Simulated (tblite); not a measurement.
# C3H3NO: the cost of one run

Computed with tblite 0.8.0 and PySCF 2.14.0; each step states its level. No surroundings beyond the atoms listed, unless a continuum is named. Atoms count from 0, parts from 1.

## (1) Starting point

8 atoms, charge 0, multiplicity 1; geometry: rigid parts in contact. Parts: 1 = atoms 0–5, `CC#N`, charge 0; 2 = atoms 6–7, `[C-]#[O+]`, charge 0.

## (2) Search for minima with GFN2-xTB

The job: settings as JSON, then the geometry in Å.

```
{"job": {"kind": "dock", "xc": "GFN2-xTB", "basis": "xTB"}, "charge": 0, "multiplicity": 1, "parts": [{"atoms": "0-5", "charge": 0, "multiplicity": 1}, {"atoms": "6-7", "charge": 0, "multiplicity": 1}]}
C     -0.487252    -0.006299     0.002600
C      0.949310     0.012618    -0.004673
N      2.091815     0.027977    -0.010761
H     -0.846364    -0.679585    -0.774738
H     -0.841377    -0.352347     0.972897
H     -0.866132     0.997637    -0.185326
C      1.659793     0.498120    -2.492854
O      2.239519    -0.045528    -3.292444
```

With the program's defaults for keys left out, this is: GFN2-xTB search for minima from random contacts, gas phase.

Command:

```
> OMP_NUM_THREADS=1 python cluster_run.py task.json out
```

The driver reads the jobs from task.json and runs them one after another.

Q: Estimate the wall time of this first job on 1 thread of Arm Neoverse N1, shared host.

About 1.3 s.
